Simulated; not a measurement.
## Strength of the O–C bond: C3H6F2O → C2H5O + CHF2

Species: C3H6F2O `CCOC(F)F`, singlet; C2H5O (ethoxy radical) `CC[O]`, doublet; CHF2 (difluoromethyl radical) `F[CH]F`, doublet. 

Shapes, held fixed at every level: PBE0-D4/def2-TZVP. Flexible molecules stand in one conformer, not always the lowest. Programs: an electronic-structure code. The zero-point and thermal change to 298 K, harmonic and unscaled (PBE0-D4/def2-TZVP), is -22.3 kJ/mol.

```csv
level,kind,ΔH(298 K) (kJ/mol),less CCSD(T)/CBS estimate,core time (sum over the molecules)
PBE-D4/def2-TZVPP,GGA,+390.9,-34.2,27 s
B3LYP-D4/def2-TZVPP,global hybrid,+382.5,-42.6,50 s
PBE0-D4/def2-TZVPP,global hybrid,+394.2,-30.9,40 s
r2SCAN0-D4/def2-TZVPP,global hybrid,+379.4,-45.7,66 s
wB97M-V/def2-TZVPP,range-separated hybrid,+414.0,-11.1,2.1 min
MP2/def2-SVP,perturbation theory,+444.3,+19.2,–
CCSD/def2-TZVPP,coupled cluster or CI,+402.8,-22.3,–
CCSD(T)/CBS estimate,coupled cluster or CI,+425.1,0.0,34 min
```

The highest level, CCSD(T)/CBS estimate, gives ΔH(298 K) = +425.1 kJ/mol; the levels span +379.4 to +444.3. The column of differences is taken from that level and isn't an error. No measured value is set beside it here. Open shells run unrestricted unless RO is named. The CBS estimate extrapolates MP2 from def2-TZVPP and def2-QZVPP and adds CCSD(T) − MP2 in the triple-zeta set, cores frozen. Core time is wall time times threads, on shared x86 and Arm servers, and rough.

Cost: 24 of the runs behind this (inputs of 4 to 12 atoms) needed 1.4 s to 6.8 min of wall time each (median 9.5 s), on 2 to 4 threads (processor not recorded). Among them: PBE-D4/def2-TZVPP single point (3 runs), 1.7 to 6 s each; PBE0-D4/def2-TZVP vibrational analysis (3 runs), 50 s to 3.2 min each. Each time covers all that its run computed. The program was a development build.
